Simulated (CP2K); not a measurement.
**SiPH3O (SMILES O1[SiH2]P1) at AM1**

What is the vertical singlet–triplet gap of SiPH3O at AM1? 

The calculation is run with CP2K 2026.2.

3 further runs of the same task are left out: 1 that didn't finish, 2 set aside as unsound or not needed.

## (1) The system as given

SiPH3O: 6 atoms, total charge 0, spin state singlet. SMILES: `O1[SiH2]P1`. The shape is that of a GFN2-xTB optimisation.

Bond lengths: O1–Si2 1.644 Å, O1–P3 1.744 Å, Si2–P3 2.189 Å, Si2–H4 1.447 Å, Si2–H5 1.450 Å, P3–H6 1.408 Å. Angles: O1–Si2–P3 51.8°, Si2–O1–P3 80.4°, O1–P3–Si2 47.8°, O1–Si2–H4 113.2°, O1–Si2–H5 113.1°, P3–Si2–H4 117.5°, P3–Si2–H5 120.2°, O1–P3–H6 95.3°, Si2–P3–H6 95.1°, H4–Si2–H5 120.3°.

## (2) Energy and forces at AM1

Contents of job.inp:

```
&GLOBAL
  PROJECT_NAME job
  RUN_TYPE ENERGY_FORCE
  PRINT_LEVEL MEDIUM
&END GLOBAL

&FORCE_EVAL
  METHOD QS
  &DFT
    &QS
      METHOD AM1
      EPS_DEFAULT 1.0E-10
      &SE
        &COULOMB
          CUTOFF [angstrom] 50
          RC_RANGE [angstrom] 0
        &END COULOMB
        &EXCHANGE
          CUTOFF [angstrom] 50
          RC_RANGE [angstrom] 0
        &END EXCHANGE
      &END SE
    &END QS
    &POISSON
      PERIODIC NONE
      POISSON_SOLVER ANALYTIC
    &END POISSON
    &SCF
      SCF_GUESS ATOMIC
      EPS_SCF 1.0E-07
      MAX_SCF 100
      ADDED_MOS 2
      &DIAGONALIZATION
        ALGORITHM STANDARD
      &END DIAGONALIZATION
      &MIXING
        METHOD DIRECT_P_MIXING
        ALPHA 0.4
      &END MIXING
    &END SCF
    &PRINT
      &MOMENTS
        PERIODIC F
        REFERENCE COM
        MAX_MOMENT 1
      &END MOMENTS
      &MO ON
        ENERGIES T
        OCCUPATION_NUMBERS T
        NDIGITS 6
        &EACH
          QS_SCF 0
        &END EACH
        ADD_LAST NUMERIC
      &END MO
      &HIRSHFELD OFF
      &END HIRSHFELD
    &END PRINT
  &END DFT
  &SUBSYS
    &CELL
      ABC 14 14.1 15.1
      PERIODIC NONE
    &END CELL
    &COORD
      UNIT bohr
      O      1.4991386    -1.7092384     0.3011845
      Si    -0.5526315     0.0036094    -1.2824059
      P     -0.3254108    -0.5870434     2.8056386
      H     -2.3635750    -1.4982883    -2.6762679
      H      0.5593778     2.2355082    -2.4176589
      H      1.1831197     1.5554525     3.2695097
    &END COORD
    &TOPOLOGY
      &CENTER_COORDINATES
      &END CENTER_COORDINATES
    &END TOPOLOGY
  &END SUBSYS
  &PRINT
    &FORCES ON
    &END FORCES
  &END PRINT
&END FORCE_EVAL
```

The run is started by

```sh
OMP_NUM_THREADS=1 cp2k.psmp -i job.inp > job.out 2>&1
```

Standard output:

```text
CP2K| version string:                                       CP2K version 2026.2
[...]
 GLOBAL| Method name                                                        CP2K
[...]
 GLOBAL| Run type                                                   ENERGY_FORCE
[...]
                             - Atoms:                                          6
[...]
                             - Spherical basis functions:                     15
[...]
 Number of electrons:                                                         18
[...]
     1 P_Mix/Diag. 0.40E+00    0.0     0.77731386       -17.8376824323 -1.78E+01
[...]
    23 DIIS/Diag.  0.71E-07    0.0     0.00000009       -21.0021477803 -4.97E-14
  *** SCF run converged in    23 steps ***
  Core-core repulsion energy [eV]:                            778.76273372793696
  Core Hamiltonian energy [eV]:                              -909.06806220325086
  Two-electron integral energy [eV]:                         -882.38435317358142
  Electronic energy [eV]:                                   -1350.26023879004151
  Total energy [eV]:                                         -571.49750506210466
  Atomic reference energy [eV]:                               571.06543010382507
  Heat of formation [kcal/mol]:                                -9.96388603180773
[...]
 SE_DIPOLE| Moment [Debye]          0.96029983      -2.83270271       1.82653195
 SE_DIPOLE| Derivative [a.u.]       0.00000000       0.00000000       0.00000000
 ENERGY| Total FORCE_EVAL ( QS ) energy [hartree]            -21.002147780308839
 FORCES| Atomic forces [hartree/bohr]
 FORCES|   Atom     x               y               z               |f|
 FORCES|      1  4.77410217E-02 -4.47552247E-02  7.78818087E-02   1.01724193E-01
 FORCES|      2 -5.73167568E-02  4.46823589E-02 -6.77374446E-02   9.93483025E-02
 FORCES|      3  3.01805845E-02  5.16249763E-03 -6.02323852E-03   3.12057441E-02
 FORCES|      4 -5.49485861E-03  4.69130076E-03 -4.75854835E-03   8.65133264E-03
 FORCES|      5 -5.61361297E-03  3.98432517E-03 -2.62326477E-03   7.36675069E-03
 FORCES|      6 -9.49637780E-03 -1.37652578E-02  3.26068753E-03   1.70380632E-02
 FORCES| Sum     4.85722573E-16  1.66533454E-16  1.66533454E-16
 FORCES| Total atomic force                                       5.39808485E-16
[...]
```

Wall time 0.46 s (1 thread of Arm Neoverse N1, shared host); peak memory 0.14 GiB.

## (3) The triplet, same level

Contents of molecule.inp:

```
&GLOBAL
  PROJECT_NAME molecule
  RUN_TYPE ENERGY_FORCE
  PRINT_LEVEL MEDIUM
&END GLOBAL

&FORCE_EVAL
  METHOD Quickstep
  &DFT
    MULTIPLICITY 3
    UNRESTRICTED_KOHN_SHAM T
    ! Quickstep
    &QS
      METHOD AM1
      EPS_DEFAULT 1.0E-10
      &SE
        &COULOMB
          CUTOFF [angstrom] 50
          RC_RANGE [angstrom] 0
        &END COULOMB
        &EXCHANGE
          CUTOFF [angstrom] 50
          RC_RANGE [angstrom] 0
        &END EXCHANGE
      &END SE
    &END QS
    ! isolated system
    &POISSON
      PERIODIC NONE
      POISSON_SOLVER ANALYTIC
    &END POISSON
    &SCF
      SCF_GUESS ATOMIC
      EPS_SCF 1.0E-07
      MAX_SCF 100
      ADDED_MOS 2
      &DIAGONALIZATION
        ALGORITHM STANDARD
      &END DIAGONALIZATION
      &MIXING
        METHOD DIRECT_P_MIXING
        ALPHA 0.4
      &END MIXING
    &END SCF
    ! extra output
    &PRINT
      &MOMENTS
        PERIODIC F
        REFERENCE COM
        MAX_MOMENT 1
      &END MOMENTS
      &MO ON
        ENERGIES T
        OCCUPATION_NUMBERS T
        NDIGITS 6
        &EACH
          QS_SCF 0
        &END EACH
        ADD_LAST NUMERIC
      &END MO
      &HIRSHFELD OFF
      &END HIRSHFELD
    &END PRINT
  &END DFT
  &SUBSYS
    ! vacuum box
    &CELL
      ABC 14 14.1 15.1
      PERIODIC NONE
    &END CELL
    &COORD
      UNIT bohr
      O      1.4991386    -1.7092384     0.3011845
      Si    -0.5526315     0.0036094    -1.2824059
      P     -0.3254108    -0.5870434     2.8056386
      H     -2.3635750    -1.4982883    -2.6762679
      H      0.5593778     2.2355082    -2.4176589
      H      1.1831197     1.5554525     3.2695097
    &END COORD
    &TOPOLOGY
      &CENTER_COORDINATES
      &END CENTER_COORDINATES
    &END TOPOLOGY
  &END SUBSYS
  &PRINT
    &FORCES ON
    &END FORCES
  &END PRINT
&END FORCE_EVAL
```

The run is started by

```sh
OMP_NUM_THREADS=1 cp2k.psmp -i molecule.inp > molecule.out 2>&1
```

Standard output:

```text
CP2K| version string:                                       CP2K version 2026.2
[...]
 GLOBAL| Method name                                                        CP2K
[...]
 GLOBAL| Run type                                                   ENERGY_FORCE
[...]
                             - Atoms:                                          6
[...]
                             - Spherical basis functions:                     15
[...]
 Number of electrons:                                                         10
[...]
     1 P_Mix/Diag. 0.40E+00    0.0     0.48084831       -17.8376824323 -1.78E+01
[...]
    27 DIIS/Diag.  0.74E-07    0.0     0.00000006       -20.9551878982 -1.21E-13
  *** SCF run converged in    27 steps ***
  Core-core repulsion energy [eV]:                            778.76273372793696
  Core Hamiltonian energy [eV]:                              -904.48747820384222
  Two-electron integral energy [eV]:                         -888.98983441698374
  Electronic energy [eV]:                                   -1348.98239541233420
  Total energy [eV]:                                         -570.21966168439712
  Atomic reference energy [eV]:                               571.06543010382507
  Heat of formation [kcal/mol]:                                19.50388463621687
[...]
 SE_DIPOLE| Moment [Debye]          0.05667479      -1.67592018       0.18130691
 SE_DIPOLE| Derivative [a.u.]       0.00000000       0.00000000       0.00000000
 ENERGY| Total FORCE_EVAL ( QS ) energy [hartree]            -20.955187898207907
 FORCES| Atomic forces [hartree/bohr]
 FORCES|   Atom     x               y               z               |f|
 FORCES|      1  1.23472283E-02 -1.79896043E-02  9.77117140E-02   1.00118225E-01
 FORCES|      2 -5.45639404E-02  4.72349734E-02 -1.18941135E-01   1.39123542E-01
 FORCES|      3  5.80385626E-02 -1.85759732E-02  3.06136436E-02   6.81963100E-02
 FORCES|      4 -3.66820378E-03  2.61206321E-03 -7.16127217E-03   8.45945698E-03
 FORCES|      5 -2.44644309E-03  2.45267672E-03 -6.36954938E-03   7.25064592E-03
 FORCES|      6 -9.70720363E-03 -1.57341358E-02  4.14659865E-03   1.89469552E-02
 FORCES| Sum     1.04083409E-16 -8.32667268E-17  4.44089210E-16
 FORCES| Total atomic force                                       4.63661439E-16
[...]
```

Run time: 0.48 s. Hardware: 1 thread of Arm Neoverse N1, shared host; peak memory 0.14 GiB.

## (4) What came out

Level: AM1.

```
                                          quantity           value
                             singlet: total energy    -21.00215 Eh
                            singlet: dipole moment          3.50 D
                              singlet: HOMO energy        -9.87 eV
                              singlet: LUMO energy        -1.73 eV
                            singlet: HOMO–LUMO gap         8.14 eV
singlet: heat of formation at this unrelaxed shape  -10.0 kcal/mol
                 singlet: largest force on an atom      5.231 eV/Å
                             triplet: total energy    -20.95519 Eh
                            triplet: dipole moment          1.69 D
       triplet: HOMO energy (highest over α and β)        -8.64 eV
        triplet: LUMO energy (lowest over α and β)        -3.02 eV
triplet: heat of formation at this unrelaxed shape   19.5 kcal/mol
                 triplet: largest force on an atom      7.154 eV/Å
  vertical energy of the triplet above the singlet        1.278 eV
```

At this shape the triplet lies 1.28 eV (123 kJ/mol) above the singlet. The largest force (singlet) is 5.23 eV/Å: the shape isn't a stationary point for this species at this level.
